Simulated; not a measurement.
High-frequency dielectric constant of solids drawn from the class of oxides, at two levels: PBE (PAW), and LDA (PAW).

```json
[
 {"solid": "rutile TiO₂", "PBE": "7.85", "LDA": "7.93", "shift (%)": "+1.0"},
 {"solid": "corundum Cr₂O₃", "PBE": "9.88", "LDA": "16.1", "shift (%)": "+63"},
 {"solid": "α-quartz (SiO2)", "PBE": "2.43", "LDA": "2.54", "shift (%)": "+4.5"},
 {"solid": "cubic perovskite KTaO₃", "PBE": "5.41", "LDA": "5.45", "shift (%)": "+0.7"},
 {"solid": "SiO₂ (P4₁2₁2, No. 92)", "PBE": "2.23", "LDA": "2.32", "shift (%)": "+4.0"},
 {"solid": "anatase TiO₂ (metastable phase)", "PBE": "6.66", "LDA": "6.67", "shift (%)": "+0.2"}
]
```

The shifts run from +0.2 % to +63 %, with a median of +2.5 %.

As printed, LDA is the larger in all 6 rows, but shifts of about 1 % or less are too small to settle the sign. For rutile TiO₂ and KTaO₃ the k-meshes also differ: 6×6×8 and 6×6×6 under PBE, 8×8×8 for both under LDA.

Database compounds that came out metallic weren't drawn.

The program's runs of these crystals have no spin polarisation, but for corundum Cr2O3.

Density-functional runs with spin start from opposed moments for corundum Cr2O3.

Spin–orbit coupling is left out, also for the solids with elements from indium on (cubic perovskite KTaO3); its size isn't shown.

Each level is taken at its own relaxed cell. The program's density-functional and Hartree–Fock values are scalar-relativistic unless marked +SOC, with PAW data made under PBE.
